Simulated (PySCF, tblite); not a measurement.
# CH3O2S−: protonation, NMR shifts, part 3 of 3

tblite 0.8.0 and PySCF 2.14.0. Atoms count from 0. The steps go on from the part before.

## Step 17: Single point (CH₄O₂S): LC-wPBE/6-311++G(2d,2p)

Geometry: PBE0-D3(BJ)/ma-def2-SVP.

The job: settings as JSON, then the geometry in Å.

```
{"job": {"kind": "sp", "xc": "LC-wPBE", "basis": "6-311++G(2d,2p)", "grid": 2}, "charge": 0, "multiplicity": 1}
C     -0.406755    -0.057439    -0.630123
S      1.167071     0.128156     0.214627
O      0.665249    -0.875363     1.470173
O      1.212906     1.530429     0.700219
H     -1.196618     0.254762     0.066870
H     -0.537615    -1.102732    -0.939550
H     -0.375763     0.607958    -1.503216
H      1.426265    -1.008084     2.053401
```

The log of the run:

```text
coarse grid: 7368 points
cycle   1  E = -588.7587105378  dE =  7.140e-01  |g| = 1.040e+00  |ddm| = 2.286e+00
cycle   2  E = -588.6117637525  dE =  1.469e-01  |g| = 1.419e+00  |ddm| = 1.542e+00
cycle   3  E = -588.9551800429  dE = -3.434e-01  |g| = 1.504e-01  |ddm| = 9.524e-01
cycle   4  E = -588.9581763176  dE = -2.996e-03  |g| = 7.983e-02  |ddm| = 1.201e-01
cycle   5  E = -588.9592588951  dE = -1.083e-03  |g| = 1.135e-02  |ddm| = 5.552e-02
cycle   6  E = -588.9592927108  dE = -3.382e-05  |g| = 2.800e-03  |ddm| = 1.565e-02
cycle   7  E = -588.9592962062  dE = -3.495e-06  |g| = 1.084e-03  |ddm| = 5.108e-03
final grid: 66864 points
cycle   8  E = -588.9690125219  dE = -6.965e-05  |g| = 9.153e-03  |ddm| = 2.288e-02
cycle   9  E = -588.9690158395  dE = -3.318e-06  |g| = 4.704e-03  |ddm| = 5.218e-03
cycle  10  E = -588.9690184858  dE = -2.646e-06  |g| = 1.006e-03  |ddm| = 3.049e-03
cycle  11  E = -588.9690186607  dE = -1.749e-07  |g| = 3.413e-04  |ddm| = 7.261e-04
cycle  12  E = -588.9690186827  dE = -2.197e-08  |g| = 1.254e-04  |ddm| = 2.760e-04
cycle  13  E = -588.9690186869  dE = -4.197e-09  |g| = 3.998e-05  |ddm| = 1.593e-04
converged SCF energy = -588.9690186869
```

Run time: 26 s. Hardware: 1 thread of Intel Xeon at 2.50GHz, shared host; peak memory 0.55 GiB.

## Step 18: Protonation: LC-wPBE/6-311++G(2d,2p)

This step combines the energies above: geometries from PBE0-D3(BJ)/ma-def2-SVP, zero-point and thermal terms from PBE0-D3(BJ)/ma-def2-SVP.

The job: settings as JSON, then the geometry in Å.

```
{"job": {"kind": "pa", "geom": {"xc": "PBE0", "basis": "ma-def2-SVP", "d3": "d3bj", "grid": 1}, "hess": 1, "level": {"xc": "LC-wPBE", "basis": "6-311++G(2d,2p)"}}, "charge": -1, "multiplicity": 1}
C     -0.723477    -0.166701    -0.169457
S      1.090576     0.147489    -0.342603
O      1.647321    -0.878432     0.641918
O      1.174882     1.582029     0.173874
H     -0.954210    -0.011688     0.896376
H     -0.944856    -1.203968    -0.464707
H     -1.280459     0.549313    -0.793129
```

Output (the driver's rows laid out field by field):

```text
protonation site by site, LC-wPBE/6-311++G(2d,2p) // PBE0-D3(BJ)/ma-def2-SVP

row 1
  formula                 CH4O2S
  charge                  0
  multiplicity            1
  smiles                  C[S@@](=O)O
  kept                    yes
  pieces                  1
  point_group             C1
  atom                    2
  element                 O
  electronic              1445.93
  enthalpy                1418.41
  free_energy             1388.44
  share_gas               1.0
```

Wall time 49 s (1 thread of Intel Xeon at 2.50GHz, shared host); peak memory 0.55 GiB.

Energy given off on adding a proton (kJ/mol, gas phase, 298 K for the thermal columns):

| site | product | electronic | enthalpy | free energy |
| --- | --- | --- | --- | --- |
| O2 | C[S@@](=O)O | 1445.9 | 1418.4 | 1388.4 |

## Step 19: Single point (CH3O2S−): PBE0-D3(BJ)/aug-pcseg-1

Geometry: PBE0-D3(BJ)/ma-def2-SVP.

The job: settings as JSON, then the geometry in Å.

```
{"job": {"kind": "sp", "xc": "PBE0", "basis": "aug-pcseg-1", "d3": "d3bj", "grid": 4, "scf": {"level_shift": 0.3, "max_cycle": 100}}, "charge": -1, "multiplicity": 1}
C     -0.723477    -0.166701    -0.169457
S      1.090576     0.147489    -0.342603
O      1.647321    -0.878432     0.641918
O      1.174882     1.582029     0.173874
H     -0.954210    -0.011688     0.896376
H     -0.944856    -1.203968    -0.464707
H     -1.280459     0.549313    -0.793129
```

The log of the run:

```text
final grid: 160944 points
cycle   1  E = -587.8988204679  dE =  6.718e-01  |g| = 1.099e+00  |ddm| = 3.547e+00
cycle   2  E = -587.8964422047  dE =  2.378e-03  |g| = 1.241e+00  |ddm| = 2.310e+00
cycle   3  E = -588.1465783252  dE = -2.501e-01  |g| = 3.574e-01  |ddm| = 6.895e-01
cycle   4  E = -588.1713277489  dE = -2.475e-02  |g| = 8.086e-02  |ddm| = 3.560e-01
cycle   5  E = -588.1730463744  dE = -1.719e-03  |g| = 1.703e-02  |ddm| = 1.587e-01
cycle   6  E = -588.1732060619  dE = -1.597e-04  |g| = 5.262e-03  |ddm| = 7.691e-02
cycle   7  E = -588.1732427754  dE = -3.671e-05  |g| = 3.394e-03  |ddm| = 4.835e-02
cycle   8  E = -588.1732593495  dE = -1.657e-05  |g| = 2.302e-03  |ddm| = 3.656e-02
cycle   9  E = -588.1732672130  dE = -7.863e-06  |g| = 1.612e-03  |ddm| = 2.796e-02
cycle  10  E = -588.1732712525  dE = -4.040e-06  |g| = 1.062e-03  |ddm| = 2.210e-02
cycle  11  E = -588.1732732270  dE = -1.975e-06  |g| = 6.790e-04  |ddm| = 1.657e-02
cycle  12  E = -588.1732742108  dE = -9.838e-07  |g| = 4.764e-04  |ddm| = 1.284e-02
cycle  13  E = -588.1732746888  dE = -4.780e-07  |g| = 3.548e-04  |ddm| = 9.476e-03
cycle  14  E = -588.1732749330  dE = -2.442e-07  |g| = 2.375e-04  |ddm| = 6.929e-03
cycle  15  E = -588.1732750473  dE = -1.143e-07  |g| = 1.763e-04  |ddm| = 4.892e-03
cycle  16  E = -588.1732751034  dE = -5.610e-08  |g| = 1.242e-04  |ddm| = 3.417e-03
cycle  17  E = -588.1732751303  dE = -2.695e-08  |g| = 8.928e-05  |ddm| = 2.356e-03
cycle  18  E = -588.1732751435  dE = -1.317e-08  |g| = 6.431e-05  |ddm| = 1.617e-03
cycle  19  E = -588.1732751499  dE = -6.406e-09  |g| = 4.535e-05  |ddm| = 1.112e-03
level shift removed, Fock matrix diagonalised once more
converged SCF energy = -588.1732751499
```

It took 53 s on 1 thread of Intel Xeon at 2.50GHz, shared host; peak memory 0.55 GiB.

## Step 20: Single point (CH₄O₂S): PBE0-D3(BJ)/aug-pcseg-1

Geometry: PBE0-D3(BJ)/ma-def2-SVP.

The job: settings as JSON, then the geometry in Å.

```
{"job": {"kind": "sp", "xc": "PBE0", "basis": "aug-pcseg-1", "d3": "d3bj", "grid": 4, "scf": {"level_shift": 0.3, "max_cycle": 100}}, "charge": 0, "multiplicity": 1}
C     -0.406755    -0.057439    -0.630123
S      1.167071     0.128156     0.214627
O      0.665249    -0.875363     1.470173
O      1.212906     1.530429     0.700219
H     -1.196618     0.254762     0.066870
H     -0.537615    -1.102732    -0.939550
H     -0.375763     0.607958    -1.503216
H      1.426265    -1.008084     2.053401
```

The log of the run:

```text
final grid: 176656 points
cycle   1  E = -588.5294569561  dE =  7.092e-01  |g| = 9.258e-01  |ddm| = 3.689e+00
cycle   2  E = -588.5342165962  dE = -4.760e-03  |g| = 1.018e+00  |ddm| = 1.863e+00
cycle   3  E = -588.7074768610  dE = -1.733e-01  |g| = 2.629e-01  |ddm| = 6.068e-01
cycle   4  E = -588.7208284744  dE = -1.335e-02  |g| = 7.493e-02  |ddm| = 2.294e-01
cycle   5  E = -588.7221577132  dE = -1.329e-03  |g| = 1.176e-02  |ddm| = 9.981e-02
cycle   6  E = -588.7222132696  dE = -5.556e-05  |g| = 5.586e-03  |ddm| = 3.147e-02
cycle   7  E = -588.7222241414  dE = -1.087e-05  |g| = 2.021e-03  |ddm| = 1.024e-02
cycle   8  E = -588.7222261751  dE = -2.034e-06  |g| = 5.994e-04  |ddm| = 5.294e-03
cycle   9  E = -588.7222265710  dE = -3.959e-07  |g| = 3.306e-04  |ddm| = 2.505e-03
cycle  10  E = -588.7222266772  dE = -1.062e-07  |g| = 1.632e-04  |ddm| = 1.151e-03
cycle  11  E = -588.7222267057  dE = -2.857e-08  |g| = 8.026e-05  |ddm| = 6.576e-04
cycle  12  E = -588.7222267130  dE = -7.283e-09  |g| = 4.295e-05  |ddm| = 3.576e-04
level shift removed, Fock matrix diagonalised once more
converged SCF energy = -588.7222267130
```

Run time: 44 s. Hardware: 1 thread of Intel Xeon at 2.50GHz, shared host; peak memory 0.57 GiB.

## Step 21: What came out

This closing draws on all 3 parts.

| quantity | value |
| --- | --- |
| strongest single infrared mode (GFN2-xTB) | 1070 cm⁻¹, 516 km/mol |
| zero-point energy (GFN2-xTB) | 26.7 kcal/mol |
| point group | Cs |
| rotational constants (main isotopes) | 8.01, 7.58, 4.56 GHz |
| proton affinity (−ΔH), O2 (wB97X-D3(BJ)/ma-def2-TZVP) | 1411.5 kJ/mol |
| shieldings of C, H, S, O (PBE0/pcSseg-1, a mean where the table joins atoms) | C0 131.2, H4 30.2, S1 65.5, O2 113.2 ppm |
| proton affinity (−ΔH), O2 (LC-wPBE/6-311++G(2d,2p)) | 1418.4 kJ/mol |

In words: No mode is imaginary among the 15: a minimum at this level. The strongest single mode, at 1070 cm⁻¹, has its largest shares on S1, O3 and O2 (the list is cut at 3 atoms). Unscaled tight-binding wavenumbers are off by several per cent, some by more. Its intensities can rank the bands wrongly. Over 7 steps the energy fell by 0.104 eV; of the close pairs, C0–S1 changed most, 1.938 to 1.849 Å (PBE0/ma-def2-SVP). The proton affinity (−ΔH) at O2 is 1411.5 kJ/mol at wB97X-D3(BJ)/ma-def2-TZVP; zero-point and thermal terms move it by -27.5 kJ/mol from the electronic value. At PBE0/pcSseg-1: The largest span, 251 ppm, is at O2, O3, where the paramagnetic term is -289 ppm.
